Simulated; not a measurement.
A rate constant, worked out

An elementary step of AlH3O2, singlet (AlH₃O₂ ([OH][AlH][OH]) → AlHO ([OH][Al]) + H₂O (still joined by a long Al–O bond); Al–O, Al–H broken or loosened, O–H formed or tightened). The start structure is the reactant molecule, and the electronic barrier above it is 3.187 eV by CCSD(T) at an estimated basis limit (MP2 extrapolated from triple and quadruple zeta, plus CCSD(T) − MP2 in triple zeta). Program: an electronic-structure code. Basis: def2-TZVPP and def2-QZVPP. Cores are frozen in the correlated methods. Extrapolation: Hartree–Fock as exp(−7.88 √X), correlation as X^−2.97. Harmonic wavenumbers at PBE0-D4/def2-TZVP, in cm⁻¹:

Start: 236, 334, 374, 506, 570, 633, 691, 801, 932, 1980, 3961, 3968.

Saddle: 1481i, 190, 229, 260, 325, 484, 601, 782, 861, 1701, 3705, 3945.

**Question.** Work out the transition-state-theory rate constant at 500 K from these numbers alone (harmonic vibrations; rotation, path degeneracy and anharmonicity left out), and the Wigner tunnelling factor. Use 1 cm⁻¹ = 1.2398 × 10⁻⁴ eV and k_B = 8.617 × 10⁻⁵ eV/K.

**Answer.** Zero-point energies, half the sums: start 14986/2 cm⁻¹ = 0.9290 eV; saddle, real modes only, 13083/2 cm⁻¹ = 0.8110 eV.
Barrier with zero-point energy: 3.187 + 0.8110 − 0.9290 = 3.0690 eV.
k_BT = 0.04309 eV, so the barrier is 71.23 k_BT.
Vibrational partition functions from the zero-point level, ln q = −Σ ln(1 − exp(−hν/k_BT)): start 2.590, saddle 3.420.
k = (k_BT/h) exp(ln q‡ − ln q) exp(−E0/k_BT), with log₁₀(k_BT/h in s⁻¹) = 13.02: log₁₀ k = 13.02 + (0.830 − 71.23)/2.3026 = -17.55, so k ≈ 3 × 10^(-18) s⁻¹.
Wigner factor: 1 + (hν‡/k_BT)²/24 = 1 + (4.26)²/24 = 1.76, too large for this simple formula to be trusted. A change of 1 kcal/mol (0.043 eV) in the barrier would change k by a factor of 2.7 at this temperature.

No T1 diagnostic of these runs exceeds 0.018. The restricted Hartree–Fock reference is unstable towards an unrestricted one at one or more of these structures.

Labels in which every atom is bracketed show which atoms are joined, not bond orders.

For scale, one of the runs: CCSD(T)/def2-TZVPP, 146 basis functions, launched by `dft run in.yaml --threads 2 --pin off --events-out ev --progress --plain --max-ram 4352MiB`. Hardware: 2 CPU threads of an Intel Xeon Platinum 8259CL, shared host. Wall time 16 s; peak host memory 0.91 GiB.
